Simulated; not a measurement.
## Structure relaxation of Li₃In

Method: DFT PBE, scalar-relativistic, plane waves, PAW. Cutoff 420 eV, Γ-centred k mesh, Gaussian smearing, no spin polarisation in the final step.

Li₃In was placed on the Cu3Au (L1_2) structure type (Pm-3m, No. 221), with In in place of Au, Li in place of Cu, at a guessed volume.

```
CELL_PARAMETERS angstrom
4.13509 0.00000 0.00000
0.00000 4.13509 0.00000
0.00000 0.00000 4.13509
ATOMIC_POSITIONS crystal
Li 0.00000 0.50000 0.50000
Li 0.50000 0.00000 0.50000
Li 0.50000 0.50000 0.00000
In 0.00000 0.00000 0.00000
```

Steps on the 12×12×12 mesh (4 atoms). 3 of 4 steps are shown, and the free energy counts from the last. Trial steps that were taken back and renewals of the plane-wave basis can be among the rows.

```
step  ΔF (meV/atom) V (Å³/atom) P (GPa)
   1            7.1        17.68     1.87
   2            0.1        19.05    -0.10
   4            0.0        18.97    -0.01
```

A final relaxation ran on a 12×12×12 mesh. The relaxed crystal, Pm-3m (No. 221):

```cif
data_structure
_symmetry_space_group_name_H-M 'Pm-3m'
_symmetry_Int_Tables_number 221
_cell_length_a 4.2335
_cell_length_b 4.2335
_cell_length_c 4.2335
_cell_angle_alpha 90.000
_cell_angle_beta 90.000
_cell_angle_gamma 90.000
_cell_volume 75.88
loop_
_atom_site_label
_atom_site_type_symbol
_atom_site_symmetry_multiplicity
_atom_site_Wyckoff_symbol
_atom_site_fract_x
_atom_site_fract_y
_atom_site_fract_z
_atom_site_occupancy
Li1 Li 3 c 0.00000 0.50000 0.50000 1
In1 In 1 a 0.00000 0.00000 0.00000 1
```

* Volume per atom: 18.97 Å³
* Density: 2.97 g/cm³
* Energy over the elements: -0.21 eV/atom
* Gap on the 12×12×12 mesh: 0 eV (a metal)

The zero of energy is the elements' standard structures at the same level; no fitted shifts are applied.

The final run used a 12×12×12 mesh on its 4-atom cell and 0.10 eV smearing. The k mesh leaves about 4 meV/atom of noise in metals.

Symmetry constrained the relaxation, so the result can be a saddle point.

Cost: 3 runs of about 0.53 core-minutes in all, on Arm Neoverse V2 (shared hosts).